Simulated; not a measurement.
# Scan of HB–AlH, singlet

Starting geometry (PBE0/def2-TZVP stationary point for this spin, not checked as a minimum):

```xyz
4

B     0.0000   -0.2366    1.4274
Al    0.0000    0.1163   -0.5970
H     0.0000    0.3668    2.4614
H     0.0000   -0.9435   -1.7892
```

From there H3 moves along the line of the two atoms named below, all else staying in place; atoms are numbered as listed. Energies are in eV, counted from the starting geometry at the same level.

Basis 6-31G. Correlated methods freeze the noble-gas cores. Active spaces: valence = (8e, 10o) chosen from the atoms' valence shells.

Runs in a small pair space aren't shown, since their orbitals change along the scan. The reference follows the lowest state, whose symmetry changes from A' to A'' between 2.616 and 3.176.

Full CI is exact within this basis and frozen core; it isn't the basis-set limit.

```tsv
distance B1-H3 (Å)	full CI	unpaired electrons (full CI)	error CASSCF (valence space)	error NEVPT2 (valence space)	error MRCISD (valence space)	error MRCISD+Q (valence space)
0.965	1.074	0.37	0.021	0.016	0.001	0.001
1.071	0.279	0.37	0.015	0.010	0.001	0.000
1.197	0.000	0.36	0.000	0.000	0.000	0.000
1.342	0.157	0.37	-0.022	-0.011	-0.001	0.000
1.434	0.390	0.37	-0.036	-0.017	-0.001	0.000
1.646	1.070	0.39	-0.064	-0.026	-0.002	0.000
1.905	1.904	0.46	-0.082	-0.030	-0.002	0.000
2.244	2.769	0.69	-0.087	-0.029	-0.002	0.000
2.616	3.365	1.18	-0.084	-0.024	-0.001	0.000
3.176	3.731	2.58	-0.107	-0.029	-0.004	-0.002
4.142	3.740	2.56	-0.110	-0.029	-0.004	-0.002
```

Unpaired electrons are Σ n²(2−n)² over natural occupations. Errors are those of relative energies. In total energy the starting point itself misses full CI by: CASSCF (valence space) 0.695, NEVPT2 (valence space) 0.208, MRCISD (valence space) 0.022, MRCISD+Q (valence space) 0.009 eV.

Spread of the error over the points with a reference, to 4.142 Å (largest less smallest): MRCISD+Q (valence space) 0.003, MRCISD (valence space) 0.005, NEVPT2 (valence space) 0.046, CASSCF (valence space) 0.131 eV.

Going outwards, the relative energy of CASSCF (valence space) first misses by more than 0.043 eV (1 kcal/mol) at 1.646 Å.

MRCISD+Q (valence space) stays parallel to the reference within 0.003 eV over the points shown.

Run times: 254 timed runs behind this (inputs of 4 atoms) took 0.27 s to 3.5 min of wall time each (median 3.6 s), on one thread of Intel Xeon Platinum 8581C. Among them: PBE0/6-31G (22 runs), 0.27 to 8.5 s each; PBE/6-31G (11 runs), 2 to 6.5 s each. Launch command: `dft run in.yaml --threads 1 --pin off --events-out ev --progress --plain --max-ram 2393MiB`. The times give a sense of scale, and aren't a controlled comparison. The hosts were shared, and the program was a development build.
